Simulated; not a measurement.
# How the smallest direct gap on the k points sampled of CaCl2 (Pnnm, No. 58) moves with the method

No measured value is used here.

```
level (code)           value (eV)
---------------------  ----------
LDA                 5.11
BLYP          (withheld)
PBEsol              5.29
r²SCAN              5.97
HSE06               6.97
PBE0          (withheld)
r²SCAN0             8.07
Hartree–Fock       14.07
G0W0@PBEsol   (withheld)
```

Some entries are withheld; supply them.


- BLYP, value (eV): 5.35
- PBE0, value (eV): 7.71
- G0W0@PBEsol, value (eV): 8.28

Computed values are for a static lattice.  Values are at the measured cell. Cutoffs and k meshes differ between the levels. The program's density-functional and Hartree–Fock values are scalar-relativistic unless marked +SOC, with PAW data made under PBE.
